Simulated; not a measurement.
## What it costs to change the join: hcp Ti (1 0 0) on germanium (0 0 1)

Periodic stacks without vacuum, hcp Ti (1 0 0) on germanium (0 0 1); both interfaces of a cell carry the change. As cut, the substrate ends in Ge and Ge planes and the film in Ti and Ti planes. All cells share the in-plane lattice within 0.1 %; atoms, period and the film's lateral shift were relaxed first with the CHGNet potential, then at PBE, once from one start each, so registries can end apart. The unchanged cell is such a single relaxation too: if a lower arrangement of it exists, the changes cost more than shown. Left out: 1 cell whose period moved by more than 2.5 % (with added atoms, fell by over 1 % or rose by over 10 %) or whose in-plane lattice differs.

Plane-wave PAW runs of the program, PBE at 420 eV, without spin–orbit coupling or a Hubbard term. The stacks are run without spin polarisation. The cells are models built for this series, cut from the relaxed bulk crystals, not measured interface structures.

| cell | atoms gained or lost | period at the end (Å) | total energy (eV) | energy per atom added, swapped in or removed (eV) |
|---|---|---|---|---|
| unchanged | – | 26.44 | -377684.467 | – |
| 2 Al added at each interface | +4 Al | 27.40 | -379835.908 | -0.36 |
| 2 As added at each interface | +4 As | 27.65 | -397107.843 | +0.29 |
| 2 C added at each interface | +4 C | 26.61 | -378684.088 | ? |
| 2 La added at each interface | +4 La | 28.09 | -402687.787 | -0.74 |
| 2 Mg added at each interface | +4 Mg | 27.78 | -385375.544 | +1.03 |
| 2 N added at each interface | +4 N | 26.66 | -379235.383 | -3.72 |
| 2 O added at each interface | +4 O | 26.67 | -379960.217 | -3.97 |
| 2 S added at each interface | +4 S | 27.39 | -381296.311 | -0.91 |
| 2 Sb added at each interface | +4 Sb | 28.11 | -403620.538 | +0.47 |
| 2 Se added at each interface | +4 Se | 27.58 | -399561.970 | -0.30 |
| 2 Sn added at each interface | +4 Sn | 28.07 | -401778.808 | +0.58 |
| 2 Ti added at each interface | +4 Ti | 27.72 | -387680.162 | +0.74 |
| 2 Zn added at each interface | +4 Zn | 27.13 | -390960.930 | -0.08 |

References, each relaxed at the same level, per atom: Al from fcc Al, -537.505 eV; As from rhombohedral As, -4856.136 eV; C from diamond, -250.808 eV; La from fcc La, -6250.091 eV; Mg from hcp Mg, -1923.802 eV; N from N2 molecule in a box, -384.013 eV; O from O2 molecule in a box, -564.968 eV; S from S8 molecule in a box, -902.050 eV; Sb from rhombohedral Sb, -6484.489 eV; Se from trigonal Se, -5469.079 eV; Sn from beta tin, -6024.170 eV; Ti from hcp Ti, -2499.667 eV; Zn from hcp Zn, -3319.032 eV. O2 is the spin-polarised triplet, which PBE overbinds. Gases are single molecules in a box, without zero-point energy.

Work out the missing value, for «2 C added at each interface», and say where it stands among the rows.

[-378684.088 − (-377684.467) − 4 × (-250.808)] / 4 = +0.90 eV, number 12 of 13 from the lowest. A positive value means that the change costs energy against the references at 0 K, at PBE.
